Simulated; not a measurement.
The input, for the program:

```yaml
crystal:
  periodic: [false, false, false]
  atoms:
    - {symbol: Al, position_ang: [-0.291626, 0.000000, 0.345181]}
    - {symbol: Al, position_ang: [0.253510, 0.000000, -2.275663]}
    - {symbol: H, position_ang: [0.038116, 0.000000, 1.930481]}
basis:
  gaussian: {orbitals: cc-pVDZ}
magnetization: {spin_polarized: true, initial_magnetization: 1}
hamiltonian: {xc: {name: r2SCAN}}
```

```sh
$ dft run in.yaml --threads 1 --pin off --events-out ev --progress --plain --max-ram 2393MiB
```

The program prints:

```
406 factors; integrals over basis functions are off by at most 9.6e-4 eV
mean field evaluation 1: about -13205.4466 eV, gradient 6.3e0 eV
mean field evaluation 2: about -13205.4009 eV, gradient 5.8e0 eV
mean field evaluation 4: about -13205.9223 eV, gradient 5.0e-1 eV
mean field evaluation 8: about -13205.9259 eV, gradient 4.7e-2 eV
mean field evaluation 16: about -13205.9261 eV, gradient 1.7e-4 eV
mean field evaluation 32: about -13205.9289 eV, gradient 3.0e-1 eV
mean field evaluation 64: about -13205.8025 eV, gradient 2.3e0 eV
mean field evaluation 96: about -13205.9311 eV, gradient 1.8e-4 eV
mean field evaluation 128: about -13205.9289 eV, gradient 4.9e-2 eV
mean field evaluation 160: about -13205.9214 eV, gradient 5.9e-1 eV
mean field evaluation 192: about -13205.9291 eV, gradient 4.0e-3 eV
mean field evaluation 224: about -13205.9260 eV, gradient 3.8e-1 eV
mean field -13205.93129080 eV, -485.3090236352 hartree, gradient 4.1e-6 eV, S^2 0.919684; 14 other end points of the search recorded, 0 dependent functions left out
reference -13205.93130527 eV, -485.3090241671 hartree; 14, 13 occupied and 27, 28 virtual orbitals, 406 factors
Total energy: -13205.93130527 eV, -485.3090241671 hartree
```

Ran on 1 thread of Arm Neoverse V1, shared host: 81 s wall, 0.16 GiB peak host memory.
